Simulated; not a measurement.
Species: O, charge 0, multiplicity 3.

Wanted: electron affinity (to the doublet state of charge -1; a negative value means that the extra electron is unbound and the number depends on the basis; each state is the SCF solution reached for its spin), in eV. Valence correlation only, unless marked. Open shells are spin-unrestricted. Spin-orbit coupling is left out. Non-relativistic. Anions need diffuse functions: aug- sets have them; def2-D sets add few. Basis-set limits of correlation are two-point, X^-3; Hartree-Fock from the larger set.

```json
[
 {"level": "HF/aug-cc-pVDZ", "program": "unnamed code", "electron affinity (eV)": "-0.52"},
 {"level": "MP2/aug-cc-pVDZ", "program": "unnamed code", "electron affinity (eV)": "1.27"},
 {"level": "MP2/def2-SVPD", "program": "unnamed code", "electron affinity (eV)": "1.31"},
 {"level": "RI-MP2/CBS(aug-cc-pVTZ,aug-cc-pVQZ)", "program": "unnamed code", "electron affinity (eV)": "1.55"},
 {"level": "SCS-MP2/aug-cc-pVTZ", "program": "unnamed code", "electron affinity (eV)": "1.38"}
]
```

Question: What does CCSD(T)/CBS(aug-cc-pVTZ,aug-cc-pVQZ) give?

Answer: 1.45 eV
